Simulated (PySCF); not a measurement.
A GIAO shielding run with PySCF (density fitting, non-relativistic, gas phase) on `InChI=1S/C3H7NO2/c1-2-3-4(5)6/h2-3H2,1H3`:

```
$ OMP_NUM_THREADS=1 python probes_run.py task.json out

{"job": {"kind": "nmr", "xc": "PBE0", "basis": "STO-3G", "pop": true}, "charge": 0, "multiplicity": 1}
C     -1.392705     0.283732     0.560593
C     -0.421603    -0.790801     0.099060
C      0.691813    -0.267158    -0.779513
N      1.597939     0.688079    -0.056261
O      1.792097     0.491221     1.120868
O      2.098052     1.567601    -0.715434
H     -2.211458    -0.154137     1.149626
H     -1.841774     0.816774    -0.292548
H     -0.887968     1.024804     1.198781
H     -0.951667    -1.564176    -0.481052
H      0.028775    -1.297856     0.965591
H      0.336044     0.283268    -1.659903
H      1.359642    -1.073278    -1.120137
```

Hardware: 1 thread of an Arm Neoverse V1, shared host. The job also computes population analyses, field gradients.

Q: How large is the calculation?

A: 48 electrons, 37 basis functions and 582 auxiliary functions.

Q: How long does it take, and how much memory does it need?

A: 2.8 s of wall time, with 13 SCF cycles and 5 response iterations; peak memory 0.51 GiB. Times on a shared host scatter by some tens of per cent.

Q: And these other runs on the same molecule and hardware: GIAO shielding at PBE0/6-311+G(2d,p); GIAO shielding at PBE0/6-31G; GIAO shielding at PBE0/6-31G*; GIAO shielding at PBE0/def2-SVP; GIAO shielding at PBE0/def2-TZVP?

A: PBE0/6-311+G(2d,p): 204 functions, 20 s; PBE0/6-31G: 68 functions, 5.6 s; PBE0/6-31G*: 98 functions, 7.7 s; PBE0/def2-SVP: 119 functions, 9 s; PBE0/def2-TZVP: 228 functions, 24 s.
